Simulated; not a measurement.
## How far each method lies from UCCSDT(Q) for B–N–SiH⁺, triplet

Geometry: that of the B–N–SiH, doublet, kept fixed.

```json
{"atom": "B", "x (Å)": "0.0000", "y (Å)": "0.0161", "z (Å)": "1.9311"}
{"atom": "N", "x (Å)": "0.0000", "y (Å)": "0.0746", "z (Å)": "0.6733"}
{"atom": "Si", "x (Å)": "0.0000", "y (Å)": "-0.0939", "z (Å)": "-1.0307"}
{"atom": "H", "x (Å)": "0.0000", "y (Å)": "1.4062", "z (Å)": "-1.3494"}
```

Basis cc-pVDZ. Only valence electrons are correlated (noble-gas cores frozen), which leaves 12 electrons in 44 orbitals. Prefix R: restricted or restricted open-shell reference; prefix U: unrestricted. Active spaces: frontier = (10e, 10o) about the gap.

Full CI isn't at hand for all of this; UCCSDT(Q) serves as the reference, and is uncertain by about the last step of the cluster series. The frozen core follows each run's orbitals, which can shift R against U totals by a few meV.

For open shells CISD is restricted-active-space CI with the open shells as a complete middle space.

```
UHF ⟨S²⟩                          : 2.049
T1 diagnostic (RCCSD)             : 0.0383
largest doubles amplitude (RCCSD) : 0.050
T1 diagnostic (UCCSD)             : 0.0269
```

```csv
level,E − E(UCCSDT(Q)) (mEh),share of correlation (%),wall time
RHF,305.16,0.00,–
UHF,298.11,2.31,–
RMP2,37.49,87.71,–
UMP2,36.37,88.08,–
CISD,41.38,86.44,3.4 s
RCCSD,15.63,94.88,–
UCCSD,15.47,94.93,–
RCCSD(T),2.51,99.18,5.5 s
UCCSD(T),2.61,99.14,11 s
BCCD(T),2.49,99.18,6 s
RCCSDT,1.29,99.58,–
UCCSDT,1.29,99.58,–
RCCSDT(Q),0.22,99.93,68 s
CASSCF (frontier space),183.56,39.85,–
NEVPT2 (frontier space),50.48,83.46,20 s
```

The correlation energy at UCCSDT(Q), counted from RHF, is -8.304 eV. That run took 65 s on 1 thread of Arm Neoverse V1, shared host.

Times hold each run's SCF and search for its determinant on a shared host, so for small cases they say little of a method's own cost; they ran on 1 thread of Arm Neoverse V1.
